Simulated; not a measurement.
Job for the program: R-SVWN5/def2-TZVPPD on C2H4 (SMILES C=C) with ghost functions. Files ending in .json are basis or fitting sets from the Basis Set Exchange.

Input:
```yaml
crystal:
  periodic: [false, false, false]
  atoms:
    - {symbol: C, position_ang: [-0.59402337, 0.36381019, 3.45879245]}
    - {symbol: C, position_ang: [0.56243093, -0.25604917, 3.65971911]}
    - {symbol: H, position_ang: [-1.53441648, -0.17386344, 3.45266854]}
    - {symbol: H, position_ang: [-0.64557846, 1.43363256, 3.29656835]}
    - {symbol: H, position_ang: [1.50245572, 0.28222281, 3.66964498]}
    - {symbol: H, position_ang: [0.61365976, -1.32524551, 3.82593073]}
basis:
  gaussian:
    orbitals: def2-TZVPPD.json
    ghost_atoms:
      - {symbol: Cl, position_ang: [0.30878794, -0.48083887, 0.00354407]}
      - {symbol: H, position_ang: [0.19250176, -0.28751925, 1.27725835]}
hamiltonian:
  xc: {name: SVWN5}
scf: {lower_state_search: off}
```

Program output:

```
WARN dft: RAYON_NUM_THREADS=2 ignored (pool sized by the plan → 2); use --threads N
Functional definition: SVWN5
these checks for a lower state are left out or cut short: stability, starts, cluster_reference, orbital_swaps, neighbouring_geometries, increment
integrals: 0.10 GiB planned
959 factors; their error is unknown
mean field: 0.81 GiB planned
mean field evaluation 1: about -2109.9395 eV, gradient 6.0e1 eV
mean field evaluation 2: about -2097.1101 eV, gradient 8.8e1 eV
mean field evaluation 4: about -2118.5948 eV, gradient 9.6e-1 eV
mean field evaluation 8: about -2118.5776 eV, gradient 4.9e-1 eV
mean field evaluation 16: about -2118.5779 eV, gradient 2.1e-6 eV
mean field -2118.57793134 eV, -77.8563029532 hartree, gradient 2.1e-6 eV, S^2 0.000000; 0 other end points of the search recorded, 0 dependent functions left out
reference -2118.57797127 eV, -77.8563044206 hartree; 8, 8 occupied and 202, 202 virtual orbitals, 959 factors
Total energy: -2118.57797127 eV, -77.8563044206 hartree
Checks for a lower state left out: stability, starts, cluster_reference, orbital_swaps, neighbouring_geometries, increment
```

The calculation finished and met its thresholds.

Cost: very roughly 1.6 core-seconds.
